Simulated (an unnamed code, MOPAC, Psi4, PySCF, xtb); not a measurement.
Dimer: H2O (SMILES O) (first 3 atoms) with CH4O (SMILES CO); geometry from B3LYP-D3(BJ)/def2-TZVP, rigid monomers moved along the line of their centres of mass till H3···O5 is 2.64 Å.
(charge 0, multiplicity 1):
```xyz
9

O     -0.114     0.048    -0.310
H      0.660    -0.162    -0.840
H      0.098    -0.257     0.589
C      0.303     0.776     3.802
O      0.436    -0.514     3.199
H     -0.685     1.207     3.619
H      1.052     1.414     3.338
H      0.491     0.732     4.878
H     -0.230    -1.103     3.568
```

| level | interaction energy (kJ/mol) | minus MP2/CBS(aug-cc-pVDZ, aug-cc-pVTZ) + ΔCCSD(T)/aug-cc-pVDZ |
|---|---|---|
| GFN-FF | -14.3 | -0.6 |
| AM1 | -7.4 | 6.2 |
| PM3 | -5.8 | 7.8 |
| PM6 | -10.1 | 3.5 |
| PM7 | -15.2 | -1.6 |
| GFN2-xTB | -11.8 | 1.8 |
| HF/6-31G* (no counterpoise) | -16.3 | -2.7 |
| PBE/def2-TZVPPD | -12.8 | 0.8 |
| B3LYP/6-31G* | -13.1 | 0.5 |
| B3LYP/6-311+G** (no counterpoise) | -14.4 | -0.8 |
| B3LYP-D3(BJ)/def2-TZVPPD | -13.8 | -0.2 |
| wB97X-V/def2-TZVPPD | -13.8 | -0.2 |
| wB97M-V/def2-TZVPPD | -13.5 | 0.1 |
| MP2/aug-cc-pVTZ | -13.5 | 0.1 |
| MP2/CBS(aug-cc-pVDZ, aug-cc-pVTZ) | -13.7 | -0.1 |
| SCS-MP2/aug-cc-pVDZ | -12.6 | 1.0 |
| SCS-MP2/aug-cc-pVTZ | -12.8 | 0.8 |
| CCSD(T)/aug-cc-pVDZ | -13.2 | 0.4 |
| MP2/CBS(aug-cc-pVDZ, aug-cc-pVTZ) + ΔCCSD(T)/aug-cc-pVDZ | -13.6 | 0.0 |
| SAPT0/jun-cc-pV(D+d)Z | -14.7 | -1.1 |

 The comparison column counts from a level with limits of its own.

The rows run from -16.3 (HF/6-31G* (no counterpoise)) to -5.8 kJ/mol (PM3). The 3 functionals in def2-TZVPPD without D3 or D4 span 1.0, from wB97X-V to PBE.

Interaction energies are E(AB) − E(A) − E(B) at the monomers' geometry in the complex; basis-set methods are counterpoise corrected. Rows marked so take none.

Correlated levels freeze the cores. CBS(a, b) extrapolates the correlation energy as X⁻³ and adds the Hartree–Fock energy of set b. Rows in 6-311+G**, 6-31G* carry no dispersion term and start afresh at each structure (6-31G* with six Cartesian d functions). The state that AM1, PM3, PM6, PM7 reach isn't checked; PM7 holds dispersion and hydrogen-bond terms.

The values were computed with the unnamed code; MOPAC for AM1, PM3, PM6, PM7 (differences of heats of formation); Psi4 for SAPT; PySCF for 6-311+G** rows, 6-31G* rows, the dispersion terms; xtb for the GFN methods.
